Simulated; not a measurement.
A nudged elastic band was laid between two geometries of AlH6N (8 atoms, charge 0, multiplicity 1).

Theory: RKS PBE-D4/6-31G*.

```yaml
movable_images: 7
climbing_image: yes
spring: 5.0 eV/Å²
optimiser: quadratic models (default)
start_path: through a guess of the saddle point
force_threshold: 0.05 eV/Å
iteration_limit: 60
end_points: relaxed
```

First end point:

```xyz
8
Properties=species:S:1:pos:R:3
Al 0.022 -0.034 0.163
H 0.014 0.811 1.543
H 1.401 -0.070 -0.683
H -1.365 -0.128 -0.664
N 0.068 -1.972 0.959
H -0.327 -2.655 0.302
H 1.029 -2.266 1.171
H -0.474 -2.031 1.830
```

Last end point:

```xyz
8
Properties=species:S:1:pos:R:3
Al 0.150 -0.592 -0.832
H -0.371 -0.386 3.438
H 1.532 0.155 -1.135
H -1.255 -0.268 -1.526
N 0.180 -1.905 0.389
H -0.626 -2.468 0.659
H 1.016 -2.217 0.885
H -0.259 -0.665 2.747
```

**Question.** What changes between the two ends?

**Answer.** Bonds broken: Al1–H2, N5–H8. Bonds formed: H2–H8. AlH6N becomes AlH4N + H2.

**Question.** Give the energies along the band, and the barrier.

**Answer.** The run converged. The highest image is number 3 of 0 to 8, 128.2 kJ/mol above the first end and 73.9 kJ/mol above the last; the last end lies 54.3 kJ/mol above the first. A vibrational analysis at the climbing image gives one clearly imaginary mode, 1126i cm⁻¹: a first-order saddle point. The orbitals stay closed-shell, which can raise the energy where a bond breaks towards radicals; this wasn't checked here.

```tsv
image	path coordinate (Å)	energy (kJ/mol)	Al1–H2 (Å)	N5–H8 (Å)	H2–H8 (Å)
0	0.00	0.0	1.62	1.03	2.90
1	0.74	1.7	1.62	1.03	2.75
2	1.47	26.6	1.65	1.04	1.87
3	2.21	128.2	1.85	1.46	1.00
4	2.91	74.1	2.37	2.19	0.77
5	3.61	57.9	2.94	2.74	0.75
6	4.31	55.8	3.56	2.91	0.75
7	5.01	54.9	3.96	2.80	0.75
8	5.71	54.3	4.31	2.70	0.75
```

**Question.** What is the geometry of the highest image?

**Answer.** 
```xyz
8
Properties=species:S:1:pos:R:3
Al 0.037 -0.357 -0.065
H -0.245 0.072 1.716
H 1.450 0.284 -0.454
H -1.355 -0.084 -0.806
N 0.149 -2.063 0.814
H -0.604 -2.752 0.766
H 1.045 -2.529 0.977
H -0.110 -0.917 1.674
```

**Question.** What are the harmonic wavenumbers there?

**Answer.** 1126i, 277, 410, 541, 596, 603, 698, 737, 759, 866, 1401, 1531, 1722, 1759, 1880, 1894, 3458, 3565 cm⁻¹.

Run time: 120 s on 1 thread of Arm Neoverse V2, with other jobs on the host, peak memory 0.092 GiB.
